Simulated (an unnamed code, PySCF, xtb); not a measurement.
Breaking the Li1–Li2 bond in Li2 (multiplicity 1 held). Energies count from the point at 2.722 Å.


U- levels take the lowest unrestricted solution at each point, which mixes spins at long bonds. Levels need not reach the same state.

Rows in 3-21G, 6-31G* carry no dispersion term and start afresh at each structure (6-31G* with six Cartesian d functions). MP2/6-31G* freezes PySCF's default core, which is smaller on s-block atoms.

Programs: unnamed code; PySCF for 3-21G rows, 6-31G* rows; xtb for the GFN methods.  The GFN methods have no spin term and hold the electronic entropy of 300 K.

Q: One of these levels gives 2.457 eV for the energy at R = 10.888 Å. Which?
(A) R-MP2/6-31G*
(B) U-HF/cc-pVTZ
(C) GFN2-xTB
(D) R-HF/3-21G

A: D, R-HF/3-21G. The others give 3.369 (GFN2-xTB), 0.200 (U-HF/cc-pVTZ), 0.674 (R-MP2/6-31G*)

Doubts at one or more of the structures used: a restricted determinant that unrestricted orbitals would lower (R-HF/3-21G, R-MP2/6-31G*); a spin-contaminated determinant (U-HF/cc-pVTZ).
